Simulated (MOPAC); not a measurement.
MOPAC input (PM7):

```
PM7 FORCE THERMO(298,298) PRECISE LET UHF MS=0.5 GEO-OK AUX(PRECISION=9) THREADS=1
C2H5S

C     1.55740274 1    0.55319073 1   -0.00311116 1
C     0.13959590 1    0.88500595 1    0.00275663 1
S    -0.73762000 1   -0.75096004 1   -0.00030603 1
H    -2.00277655 1   -0.31557331 1    0.00543897 1
H    -0.16164296 1    1.46513651 1    0.89689442 1
H    -0.16750041 1    1.47162177 1   -0.88511826 1
H     2.10291413 1    0.41805101 1    0.90573575 1
H     2.09691680 1    0.42468630 1   -0.91646994 1
```

From the last part of the output:

```
     H    8   0.466424   4.296536

          HEAT OF FORMATION =      22.793911 KCALS/MOLE

          ZERO POINT ENERGY      34.907 KCAL/MOL

           NORMAL COORDINATE ANALYSIS (Total motion = 1 Angstrom)

   Root No.       1         2         3         4         5         6         7         8

                 1 A"      2 A"      1 A'      2 A'      3 A"      3 A'      4 A'      4 A"

                  59.9     151.1     270.1     675.7     820.9     833.5     871.3     978.8

           1    0.0000   -0.0000    0.0697    0.0149    0.0000   -0.0340   -0.0076   -0.0000
           2    0.0000    0.0000    0.1228    0.0354   -0.0000    0.0081   -0.0800    0.0000
           3    0.0289   -0.0017   -0.0000   -0.0000   -0.0133    0.0000    0.0000    0.0303
           4    0.0000   -0.0000    0.0673    0.0333    0.0000   -0.0024    0.0022   -0.0000
           5   -0.0000    0.0000   -0.0563    0.2029   -0.0000   -0.0033    0.0445   -0.0000
           6   -0.0280    0.0302    0.0000   -0.0000   -0.0495   -0.0000   -0.0000   -0.0342
           7   -0.0000    0.0000   -0.0572   -0.0201   -0.0000    0.0161    0.0007    0.0000
           8   -0.0000   -0.0000   -0.0364   -0.0846    0.0000   -0.0152   -0.0135    0.0000
           9   -0.0206   -0.0132    0.0000    0.0000    0.0082    0.0000    0.0000    0.0065
          10    0.0000    0.0000   -0.0447   -0.0122   -0.0000    0.0731    0.0106    0.0000
          11    0.0000   -0.0000    0.0992   -0.0501    0.0000    0.6543    0.0836   -0.0000
          12    0.6570    0.0270   -0.0000    0.0000    0.0077   -0.0000   -0.0000    0.0105
          13    0.0290   -0.0042    0.0470    0.0120   -0.1087   -0.0439    0.0218    0.1587
          14   -0.0256    0.0150   -0.0694    0.1287    0.2060   -0.0379    0.0504    0.2129
          15   -0.0573    0.0378   -0.0022   -0.0080    0.1414   -0.0007   -0.0010    0.0080
          16   -0.0290    0.0042    0.0470    0.0120    0.1087   -0.0439    0.0218   -0.1587
          17    0.0256   -0.0150   -0.0694    0.1287   -0.2060   -0.0379    0.0504   -0.2129
          18   -0.0573    0.0378    0.0022    0.0080    0.1414    0.0007    0.0010    0.0080
          19    0.0365   -0.0188    0.0686    0.0260    0.1601   -0.0319   -0.0050   -0.1699
          20    0.0091   -0.4225    0.2022   -0.1773   -0.0135   -0.0757    0.3337   -0.0012
          21    0.0513   -0.0123    0.0000    0.0048    0.0980    0.0004    0.0005   -0.0928
          22   -0.0365    0.0188    0.0686    0.0260   -0.1601   -0.0319   -0.0050    0.1699
          23   -0.0091    0.4225    0.2022   -0.1773    0.0135   -0.0757    0.3337    0.0012
          24    0.0513   -0.0123   -0.0000   -0.0048    0.0980   -0.0004   -0.0005   -0.0928

   Root No.       9        10        11        12        13        14        15        16

                 5 A"      5 A'      6 A'      7 A'      8 A'      9 A'      6 A"     10 A'

                1150.1    1207.7    1268.3    1346.8    1372.9    2544.4    2639.5    2714.4

           1    0.0000   -0.0013    0.1076   -0.0420   -0.0644    0.0004    0.0000   -0.0014
           2   -0.0000    0.0168   -0.0088   -0.0042    0.0013    0.0002   -0.0000    0.0015
           3   -0.0579   -0.0000    0.0000    0.0000   -0.0000   -0.0000    0.0066   -0.0000
           4    0.0000   -0.0328   -0.0878    0.0974    0.0059   -0.0008    0.0000   -0.0232
           5    0.0000   -0.0462    0.0010   -0.0174   -0.0081   -0.0015   -0.0000    0.0256
           6    0.0531   -0.0000   -0.0000   -0.0000    0.0000    0.0000   -0.0474    0.0000
           7   -0.0000    0.0025   -0.0000   -0.0020    0.0001   -0.0293   -0.0000   -0.0001
           8    0.0000   -0.0106   -0.0027    0.0022    0.0005    0.0030    0.0000    0.0013
           9    0.0014    0.0000    0.0000    0.0000   -0.0000   -0.0000   -0.0005   -0.0000
          10   -0.0000    0.0079    0.0026   -0.0039    0.0002    0.9452   -0.0000    0.0075
          11    0.0000    0.0405    0.0499   -0.0419   -0.0027   -0.0808    0.0000   -0.0004
          12    0.0045    0.0000   -0.0000   -0.0000    0.0000    0.0000    0.0008    0.0000
          13    0.2528    0.1916   -0.2294   -0.2330    0.0002   -0.0043    0.1748    0.1701
          14    0.0689    0.3377    0.0596    0.1118    0.0347    0.0015   -0.1873   -0.1829
          15   -0.0544    0.0922    0.1190    0.2194    0.0153   -0.0073    0.3094    0.3433
          16   -0.2528    0.1916   -0.2294   -0.2330    0.0002   -0.0043   -0.1748    0.1701
          17   -0.0689    0.3377    0.0596    0.1118    0.0347    0.0015    0.1873   -0.1829
          18   -0.0544   -0.0922   -0.1190   -0.2194   -0.0153    0.0073    0.3094   -0.3433
          19    0.1632   -0.0322    0.1099   -0.0639    0.3456    0.0007    0.0389   -0.0253
          20    0.0095   -0.0139    0.0047    0.0031   -0.0005   -0.0004   -0.0009    0.0004
          21    0.0595   -0.0149    0.0114   -0.0228    0.2443   -0.0010   -0.0590    0.0463
          22   -0.1632   -0.0322    0.1099   -0.0639    0.3456    0.0007   -0.0389   -0.0253
          23   -0.0095   -0.0139    0.0047    0.0031   -0.0005   -0.0004    0.0009    0.0004
          24    0.0595    0.0149   -0.0114    0.0228   -0.2443    0.0010   -0.0590   -0.0463

   Root No.      17        18

                 7 A"     11 A'

                2730.6    2781.9

           1   -0.0000   -0.0345
           2   -0.0000    0.0004
           3   -0.0528   -0.0000
           4   -0.0000   -0.0065
           5   -0.0000    0.0026
           6   -0.0106   -0.0000
           7    0.0000    0.0000
           8   -0.0000    0.0001
           9   -0.0001    0.0000
          10    0.0000    0.0000
          11   -0.0000    0.0012
          12    0.0002   -0.0000
          13    0.0318    0.0218
          14   -0.0314   -0.0207
          15    0.0515    0.0394
          16   -0.0318    0.0218
          17    0.0314   -0.0207
          18    0.0515   -0.0394
          19   -0.2295    0.2224
          20    0.0006   -0.0003
          21    0.3276   -0.3669
          22    0.2295    0.2224
          23   -0.0006   -0.0003
          24    0.3276    0.3669

           MASS-WEIGHTED COORDINATE ANALYSIS (NORMAL COORDINATES)

   Root No.       1         2         3         4         5         6         7         8

                 1 A"      2 A"      1 A'      2 A'      3 A"      3 A'      4 A'      4 A"

                  59.9     151.1     270.1     675.7     820.9     833.5     871.3     978.8

           1    0.0000   -0.0000    0.3124    0.0554    0.0000   -0.1687   -0.0451   -0.0000
           2    0.0000    0.0000    0.5506    0.1315   -0.0000    0.0403   -0.4722    0.0000
           3    0.1436   -0.0093   -0.0000   -0.0000   -0.0916    0.0000    0.0000    0.2123
           4    0.0000   -0.0000    0.3021    0.1237    0.0000   -0.0121    0.0129   -0.0000
           5   -0.0000    0.0000   -0.2523    0.7542   -0.0000   -0.0162    0.2628   -0.0000
           6   -0.1392    0.1696    0.0000   -0.0000   -0.3396   -0.0000   -0.0000   -0.2397
           7   -0.0000    0.0000   -0.4191   -0.1218   -0.0000    0.1306    0.0063    0.0000
           8   -0.0000   -0.0000   -0.2666   -0.5140    0.0000   -0.1236   -0.1299    0.0000
           9   -0.1674   -0.1206    0.0000    0.0000    0.0924    0.0000    0.0000    0.0740
          10    0.0000    0.0000   -0.0581   -0.0131   -0.0000    0.1051    0.0181    0.0000
          11    0.0000   -0.0000    0.1288   -0.0539    0.0000    0.9404    0.1430   -0.0000
          12    0.9462    0.0439   -0.0000    0.0000    0.0153   -0.0000   -0.0000    0.0214
          13    0.0418   -0.0069    0.0610    0.0129   -0.2162   -0.0632    0.0372    0.3223
          14   -0.0368    0.0245   -0.0901    0.1386    0.4097   -0.0545    0.0861    0.4324
          15   -0.0825    0.0614   -0.0029   -0.0086    0.2812   -0.0009   -0.0018    0.0162
          16   -0.0418    0.0069    0.0610    0.0129    0.2162   -0.0632    0.0372   -0.3223
          17    0.0368   -0.0245   -0.0901    0.1386   -0.4097   -0.0545    0.0861   -0.4324
          18   -0.0825    0.0614    0.0029    0.0086    0.2812    0.0009    0.0018    0.0162
          19    0.0525   -0.0305    0.0891    0.0280    0.3184   -0.0458   -0.0085   -0.3451
          20    0.0132   -0.6867    0.2627   -0.1909   -0.0268   -0.1088    0.5702   -0.0024
          21    0.0739   -0.0199    0.0000    0.0052    0.1949    0.0006    0.0009   -0.1884
          22   -0.0525    0.0305    0.0891    0.0280   -0.3184   -0.0458   -0.0085    0.3451
          23   -0.0132    0.6867    0.2627   -0.1909    0.0268   -0.1088    0.5702    0.0024
          24    0.0739   -0.0199   -0.0000   -0.0052    0.1949   -0.0006   -0.0009   -0.1884

   Root No.       9        10        11        12        13        14        15        16

                 5 A"      5 A'      6 A'      7 A'      8 A'      9 A'      6 A"     10 A'

                1150.1    1207.7    1268.3    1346.8    1372.9    2544.4    2639.5    2714.4

           1    0.0000   -0.0076    0.5885   -0.2357   -0.3462    0.0013    0.0000   -0.0077
           2   -0.0000    0.0953   -0.0480   -0.0235    0.0071    0.0008   -0.0000    0.0082
           3   -0.3797   -0.0000    0.0000    0.0000   -0.0000   -0.0000    0.0381   -0.0000
           4    0.0000   -0.1868   -0.4799    0.5463    0.0320   -0.0029    0.0000   -0.1300
           5    0.0000   -0.2628    0.0057   -0.0974   -0.0434   -0.0055   -0.0000    0.1434
           6    0.3477   -0.0000   -0.0000   -0.0000    0.0000    0.0000   -0.2728    0.0000
           7   -0.0000    0.0236   -0.0001   -0.0180    0.0012   -0.1717   -0.0000   -0.0011
           8    0.0000   -0.0984   -0.0243    0.0199    0.0040    0.0174    0.0000    0.0123
           9    0.0146    0.0000    0.0000    0.0000   -0.0000   -0.0000   -0.0045   -0.0000
          10   -0.0000    0.0130    0.0041   -0.0063    0.0003    0.9813   -0.0000    0.0122
```
